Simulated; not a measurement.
```xyz
13

C    -1.1116    0.7165    0.4472
N     0.2343    0.2498    0.1983
C     0.6365    0.3731   -1.1852
C     0.5676   -0.9597    0.8098
F    -0.1364   -2.0707    0.2896
H    -1.3326    0.6474    1.5142
H    -1.1943    1.7644    0.1499
H    -1.8730    0.1430   -0.1003
H     1.6757    0.0563   -1.2949
H     0.5653    1.4188   -1.4931
H     0.0190   -0.2286   -1.8671
H     1.6260   -1.1831    0.6577
H     0.3234   -0.9272    1.8739
```

The species carries charge 0 and has multiplicity 1.

Task: List the ωB97M-V/def2-TZVPP orbital energies in eV. (An estimate is asked.)

Result: the program gave: Occupied: -676.64, -394.84, -283.89, -282.03, -282.03, -35.51, -29.03, -22.79, -22.79, -19.44, -16.77, -16.60, -16.56, -14.78, -14.55, -13.86, -13.45, -12.91, -12.50, -11.93, -9.15. Lowest empty: 2.69, 3.84, 3.87, 4.22, 4.41, 4.58, 4.81, 5.46.

Wall times of runs on this molecule (13 atoms): B97M-V/def2-TZVPP single point, 8 s; wB97M-V/def2-TZVPP single point, 9 s. They ran on 4 threads of Arm Neoverse V2. The hosts were shared with other jobs. The program was a development build.
